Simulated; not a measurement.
Input:

Input:
```yaml
crystal:
  periodic: [false, false, false]
  atoms:
    - {symbol: O, position_ang: [-0.01015087, 1.07558797, -0.21689088]}
    - {symbol: O, position_ang: [0.00927284, 0.00110539, 0.42846783]}
    - {symbol: O, position_ang: [0.00087803, -1.07669336, -0.21157695]}
basis:
  gaussian:
    orbitals: def2-TZVPD
hamiltonian:
  xc: {name: PBE}
total_charge: 1
magnetization: {spin_polarized: true, initial_magnetization: 1}
```

Predict the final energy.

-224.86662 Eh (PBE/def2-TZVPD). The basis has 120 functions.

This state (charge 1, doublet) is run at the relaxed geometry of the species with charge 0 and multiplicity 1.
